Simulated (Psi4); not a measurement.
# PBE/cc-pVDZ (sweep point 1) run of BNH3Cl (SMILES NBCl)

Aim: the energy change on altering one bond length of BNH3Cl at PBE/cc-pVDZ (sweep point 1), from 2 runs. 

The results are computed with Psi4 1.11.

**1. The structure to begin with**

BNH3Cl: 6 atoms, total charge 0, spin state singlet. As SMILES, `NBCl`. The coordinates come from a PBE0-D4/def2-TZVP relaxation.

Bond lengths: N1–B2 1.383 Å, B2–Cl3 1.768 Å, N1–H4 1.005 Å, N1–H5 1.006 Å, B2–H6 1.191 Å. Angles: N1–B2–Cl3 119.7°, N1–B2–H6 121.5°, Cl3–B2–H6 118.8°, B2–N1–H4 122.2°, B2–N1–H5 123.2°, H4–N1–H5 114.7°.

**2. The energy at PBE/cc-pVDZ (sweep point 1)**

Contents of job.inp:

```
memory 1600 mb

molecule molecule1 {
  N     -0.395600    -0.007800    -0.658000
  B      0.369600    -0.158900     0.483700
  Cl     0.529900     1.189300     1.616000
  H     -0.511800    -0.749300    -1.326600
  H     -0.878600     0.844500    -0.888200
  H      0.928800    -1.181900     0.727100
  symmetry c1
}

set {
  puream               true
  scf_type             pk
  dft_radial_points    99
  dft_spherical_points 590
}

energy('pbe/cc-pVDZ')
```

Run with:

```sh
$ psi4 -i job.inp -o job.out -n 1
```

job.out (excerpt; [...] marks lines left out):

```text
[...]
  Running in c1 symmetry.
[...]
  Nuclear repulsion =   85.398153537645072
[...]
  Multiplicity = 1
[...]
  Nalpha       = 16
  Nbeta        = 16
[...]
    Number of basis functions: 61
[...]
   @RKS iter   1:  -541.07019614664409   -1.71749e-02   1.35266e-02 DIIS/ADIIS
[...]
   @RKS iter   9:  -541.39573724645209   -2.37975e-08   3.97701e-07 DIIS
[...]
    Orbital Energies [Eh]
    ---------------------
    Doubly Occupied:
       1A   -100.654865     2A    -14.011058     3A     -9.156181
       4A     -6.977869     5A     -6.971837     6A     -6.970133
       7A     -6.542051     8A     -0.810309     9A     -0.738300
      10A     -0.480416    11A     -0.475596    12A     -0.379042
      13A     -0.320935    14A     -0.304990    15A     -0.255101
      16A     -0.250038
[...]
  @RKS Final Energy:  -541.39573724645209
   => Energetics <=
    Nuclear Repulsion Energy =             85.3981535376450722
    One-Electron Energy =                -914.5494171987238587
    Two-Electron Energy =                 327.8441034652830126
    DFT Exchange-Correlation Energy =     -40.0885770506562338
    Empirical Dispersion Energy =           0.0000000000000000
    VV10 Nonlocal Energy =                  0.0000000000000000
    Total Energy =                       -541.3957372464520859
[...]
 Multipole Moments:
 ------------------------------------------------------------------------------------
     Multipole            Electronic (a.u.)      Nuclear  (a.u.)        Total (a.u.)
 ------------------------------------------------------------------------------------
 L = 1.  Multiply by 2.5417464519 to convert [e a0] to [Debye]
 Dipole X            :          1.0013608           -1.5168329           -0.5154721
 Dipole Y            :          2.3021572           -2.5325794           -0.2304222
 Dipole Z            :          3.1123916           -4.0964306           -0.9840389
 Magnitude           :                                                    1.1345213
[...]
```

Wall time 8.7 s (1 thread of Intel Xeon 6975P-C (Granite Rapids), shared host); peak memory 0.91 GiB.

**3. The distorted shape at the same level**

Contents of bclh3n.inp:

```
memory 1600 mb

molecule system {
  0 1
  N     -0.778178     0.067746    -1.228817
  B      0.369600    -0.158900     0.483700
  Cl     0.529900     1.189300     1.616000
  H     -0.894378    -0.673754    -1.897417
  H     -1.261178     0.920046    -1.459017
  H      0.928800    -1.181900     0.727100
  symmetry c1
}

set {
  basis cc-pVDZ
  puream true
  scf_type pk
  dft_radial_points 99
  dft_spherical_points 590
}

e_tot = energy('pbe')
```

Run with:

```sh
$ psi4 -n 1 bclh3n.inp bclh3n.out
```

bclh3n.out (excerpt; [...] marks lines left out):

```text
[...]
  Running in c1 symmetry.
[...]
  Nuclear repulsion =   74.881022533933276
[...]
  Multiplicity = 1
[...]
  Nalpha       = 16
  Nbeta        = 16
[...]
    Number of basis functions: 61
[...]
   @RKS iter   1:  -540.91215084370754   -2.19618e-01   1.39175e-02 DIIS/ADIIS
[...]
   @RKS iter  10:  -541.27104780023114   -1.52994e-07   6.35158e-07 DIIS
[...]
    Orbital Energies [Eh]
    ---------------------
    Doubly Occupied:
       1A   -100.696656     2A    -13.985545     3A     -9.197009
       4A     -7.018871     5A     -7.013008     6A     -7.010800
       7A     -6.626313     8A     -0.777793     9A     -0.723683
      10A     -0.460957    11A     -0.414580    12A     -0.364041
      13A     -0.331926    14A     -0.320981    15A     -0.274323
      16A     -0.184355
[...]
  @RKS Final Energy:  -541.27104780023114
   => Energetics <=
    Nuclear Repulsion Energy =             74.8810225339332760
    One-Electron Energy =                -893.1953551136355145
    Two-Electron Energy =                 316.9322098026836443
    DFT Exchange-Correlation Energy =     -39.8889250232125292
    Empirical Dispersion Energy =           0.0000000000000000
    VV10 Nonlocal Energy =                  0.0000000000000000
    Total Energy =                       -541.2710478002311447
[...]
 Multipole Moments:
 ------------------------------------------------------------------------------------
     Multipole            Electronic (a.u.)      Nuclear  (a.u.)        Total (a.u.)
 ------------------------------------------------------------------------------------
 L = 1.  Multiply by 2.5417464519 to convert [e a0] to [Debye]
 Dipole X            :          2.0692988           -2.1415588           -0.0722600
 Dipole Y            :          2.3096429           -2.4092175           -0.0995747
 Dipole Z            :          4.8470948           -5.0285389           -0.1814440
 Magnitude           :                                                    0.2192226
[...]
```

It took 9.9 s on 1 thread of Intel Xeon 6975P-C (Granite Rapids), shared host; peak memory 0.87 GiB.

**4. Summary of results**

At PBE/cc-pVDZ (sweep point 1):

| quantity | value |
| --- | --- |
| first shape: total energy | -541.39574 Eh |
| first shape: dipole moment | 2.88 D |
| first shape: HOMO energy | -6.80 eV |
| first shape: LUMO energy | -0.43 eV |
| first shape: HOMO–LUMO gap | 6.37 eV |
| distorted shape: total energy | -541.27105 Eh |
| distorted shape: dipole moment | 0.56 D |
| distorted shape: HOMO energy | -5.02 eV |
| distorted shape: LUMO energy | -2.40 eV |
| distorted shape: HOMO–LUMO gap | 2.61 eV |
| energy change with the N1–B2 bond stretched from 1.383 to 2.074 Å | 3.393 eV |

In words: With the N1–B2 bond stretched from 1.383 to 2.074 Å the energy rises by 3.39 eV (327 kJ/mol). The first shape isn't relaxed at this level, so the change isn't measured from a minimum.
